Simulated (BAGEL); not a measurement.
# UHF/3-21G (density fitting with qzvpp-jkfit) run of AlNH3O (SMILES [NH2][Al][OH])

Aim: the vertical ionisation energy of AlNH3O at UHF/3-21G (density fitting with qzvpp-jkfit), from 2 runs. 

The calculation is run with BAGEL 1.2.2.

2 further runs of the same task are left out: 2 set aside as unsound or not needed.

### 1 The molecule

AlNH3O: 6 atoms, total charge 0, spin state doublet. SMILES: `[NH2][Al][OH]`. The shape is that of a PBE0-D4/def2-TZVP optimisation. This is one conformer, not always the lowest.

Bond lengths: N1–Al2 1.769 Å, Al2–O3 1.705 Å, N1–H4 1.009 Å, N1–H5 1.006 Å, O3–H6 0.956 Å. Angles: N1–Al2–O3 116.1°, Al2–N1–H4 124.1°, Al2–N1–H5 125.0°, Al2–O3–H6 122.8°, H4–N1–H5 110.9°.

### 2 A single-point energy at UHF/3-21G (density fitting with qzvpp-jkfit)

File hf.json:

```json
{ "bagel" : [

{
  "title" : "molecule",
  "basis" : "3-21g",
  "df_basis" : "qzvpp-jkfit",
  "angstrom" : "true",
  "geometry" : [
    { "atom" : "N", "xyz" : [      -0.923900,       0.240200,      -0.760800 ] },
    { "atom" : "Al", "xyz" : [       0.595200,       0.601300,       0.070700 ] },
    { "atom" : "O", "xyz" : [       1.194100,      -0.618500,       1.101200 ] },
    { "atom" : "H", "xyz" : [      -1.434300,      -0.623600,      -0.657200 ] },
    { "atom" : "H", "xyz" : [      -1.394700,       0.861600,      -1.396800 ] },
    { "atom" : "H", "xyz" : [       2.005700,      -0.525100,       1.596800 ] }
  ]
},

{
  "title" : "uhf",
  "nopen" : 1
},

{
  "title" : "print",
  "file" : "orbitals.molden",
  "orbitals" : "true"
}

]}
```

Command:

```console
$ BAGEL_NUM_THREADS=1 BAGEL hf.json > hf.out
```

The log of the run:

```text
* using 1 threads per process

  ===============================================================
  ===============================================================

  *** Geometry ***

  { "atom" : "N", "xyz" : [     -1.745918,      0.453912,     -1.437704 ] },
  { "atom" : "Al", "xyz" : [      1.124765,      1.136292,      0.133604 ] },
  { "atom" : "O", "xyz" : [      2.256522,     -1.168796,      2.080966 ] },
  { "atom" : "H", "xyz" : [     -2.710434,     -1.178433,     -1.241928 ] },
  { "atom" : "H", "xyz" : [     -2.635601,      1.628188,     -2.639569 ] },
  { "atom" : "H", "xyz" : [      3.790224,     -0.992295,      3.017515 ] },

  Number of auxiliary basis functions:      336

  Since a DF basis is specified, we compute 2- and 3-index integrals:
    o Being stored without compression. Storage requirement is 0.004 GB

  Number of basis functions:       37
  Number of electrons      :       31

    * METHOD: MOLECULE                             0.07

  *** Open-shell HF ***

  === Nuclear Repulsion ===
    93.7312134343

      * DIIS with orbital gradients will be used.

  === UHF iteration (3-21g) ===
      0       -370.74728477          0.09480013           0.02
      1       -370.90664188          0.05776638           0.02
      2       -370.95812126          0.03594358           0.02
      3       -370.98589108          0.00156167           0.02
      4       -370.98643575          0.00072930           0.02
      5       -370.98652160          0.00023165           0.02
      6       -370.98654949          0.00006315           0.02
      7       -370.98655463          0.00002512           0.02
      8       -370.98655580          0.00000879           0.02
      9       -370.98655598          0.00000375           0.02
     10       -370.98655600          0.00000100           0.02
     11       -370.98655601          0.00000069           0.02
     12       -370.98655601          0.00000038           0.02
     13       -370.98655601          0.00000028           0.02
     14       -370.98655601          0.00000014           0.02
     15       -370.98655601          0.00000005           0.02
     16       -370.98655601          0.00000003           0.02
     17       -370.98655601          0.00000001           0.02
     18       -370.98655601          0.00000001           0.02
    * SCF iteration converged.

    * S^2 (UHF) is 0.7536

    * Permanent dipole moment:
           (   -0.195668,    -0.578805,     0.167515) a.u.

    * METHOD: UHF                                  0.43

    * METHOD: PRINT                                0.00

  ===============================================================
```

Wall time 0.62 s (1 thread of Arm Neoverse V1, shared host).

### 3 The singlet cation, same level

File input.json:

```json
{ "bagel" : [

{
  "title" : "molecule",
  "basis" : "3-21g",
  "df_basis" : "qzvpp-jkfit",
  "angstrom" : true,
  "geometry" : [
    { "atom" : "N", "xyz" : [      -0.923900,       0.240200,      -0.760800 ] },
    { "atom" : "Al", "xyz" : [       0.595200,       0.601300,       0.070700 ] },
    { "atom" : "O", "xyz" : [       1.194100,      -0.618500,       1.101200 ] },
    { "atom" : "H", "xyz" : [      -1.434300,      -0.623600,      -0.657200 ] },
    { "atom" : "H", "xyz" : [      -1.394700,       0.861600,      -1.396800 ] },
    { "atom" : "H", "xyz" : [       2.005700,      -0.525100,       1.596800 ] }
  ]
},

{ "title" : "hf", "charge" : 1 },

{ "title" : "print", "file" : "orbitals.molden", "orbitals" : true }

]}
```

Command:

```console
$ BAGEL_NUM_THREADS=1 BAGEL input.json > input.out
```

The log of the run:

```text
* using 1 threads per process

  ===============================================================
  ===============================================================

  *** Geometry ***

  { "atom" : "N", "xyz" : [     -1.745918,      0.453912,     -1.437704 ] },
  { "atom" : "Al", "xyz" : [      1.124765,      1.136292,      0.133604 ] },
  { "atom" : "O", "xyz" : [      2.256522,     -1.168796,      2.080966 ] },
  { "atom" : "H", "xyz" : [     -2.710434,     -1.178433,     -1.241928 ] },
  { "atom" : "H", "xyz" : [     -2.635601,      1.628188,     -2.639569 ] },
  { "atom" : "H", "xyz" : [      3.790224,     -0.992295,      3.017515 ] },

  Number of auxiliary basis functions:      336

  Since a DF basis is specified, we compute 2- and 3-index integrals:
    o Being stored without compression. Storage requirement is 0.004 GB

  Number of basis functions:       37
  Number of electrons      :       31

    * METHOD: MOLECULE                             0.07

  *** RHF ***

  === Nuclear Repulsion ===
    93.7312134343

      * DIIS with orbital gradients will be used.

  === RHF iteration (3-21g) ===
      0       -370.51889916          0.04381301           0.01
      1       -370.62823792          0.03052281           0.01
      2       -370.70631921          0.00230228           0.01
      3       -370.70710858          0.00109983           0.01
      4       -370.70727958          0.00026480           0.01
      5       -370.70730755          0.00009182           0.01
      6       -370.70731257          0.00002219           0.01
      7       -370.70731280          0.00000548           0.01
      8       -370.70731281          0.00000188           0.01
      9       -370.70731281          0.00000063           0.01
     10       -370.70731281          0.00000039           0.01
     11       -370.70731281          0.00000008           0.01
     12       -370.70731281          0.00000002           0.01
     13       -370.70731281          0.00000001           0.01
     14       -370.70731281          0.00000000           0.01
    * SCF iteration converged.

    * Permanent dipole moment:
           (   -1.060843,    -2.015229,     0.328838) a.u.

    * METHOD: HF                                   0.20

    * METHOD: PRINT                                0.00

  ===============================================================
```

Run time: 0.4 s. Hardware: 1 thread of Arm Neoverse V1, shared host.

### 4 Summary of results

At UHF/3-21G (density fitting with qzvpp-jkfit):

| quantity | value |
| --- | --- |
| doublet AlNH3O: total energy | -370.98656 Eh |
| doublet AlNH3O: dipole moment | 1.61 D |
| doublet AlNH3O: ⟨S²⟩ | 0.754 |
| singlet cation: total energy | -370.70731 Eh |
| singlet cation: HOMO energy | -16.26 eV |
| singlet cation: LUMO energy | -7.09 eV |
| singlet cation: HOMO–LUMO gap | 9.17 eV |
| vertical ionisation energy (to the singlet cation) | 7.599 eV |

Removing an electron at fixed nuclei costs 7.60 eV (175 kcal/mol). Only the singlet of the ionised species was computed; a triplet could lie lower.
